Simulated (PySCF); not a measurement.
Gas-phase reaction: 4 t-C2H2Cl2 + C2H2 (acetylene) → 2 C2Cl4 + 2 C3H5 (allyl)

Computed with PySCF (xtb for GFN2) and rigid-rotor harmonic-oscillator thermochemistry at 1 bar. † marks an energy on the PBE0/def2-TZVP geometry and frequencies; other levels use their own. MP2 freezes the core. Open shells (unrestricted): C3H5 (allyl) (multiplicity 2); the rest are closed-shell singlets. GFN2 has no spin-polarisation term. MP2 isn't extrapolated to the basis-set limit. Warning, spin contamination: C3H5 (allyl) (MP2/def2-SVP†).

MP2/def2-SVP† gives ΔH°(298 K) = 79 kJ.

### Question
What do LDA/def2-TZVP†, GFN2-xTB, PBE0/def2-QZVP† give?

### Answer
LDA/def2-TZVP†: -17 kJ; GFN2-xTB: 86 kJ; PBE0/def2-QZVP†: 16 kJ. For scale, ΔH°(298 K) is 79 kJ at this level, 48 kJ at ωB97M-V/def2-TZVP†, and runs from -23 to 101 kJ over the 20 levels computed.
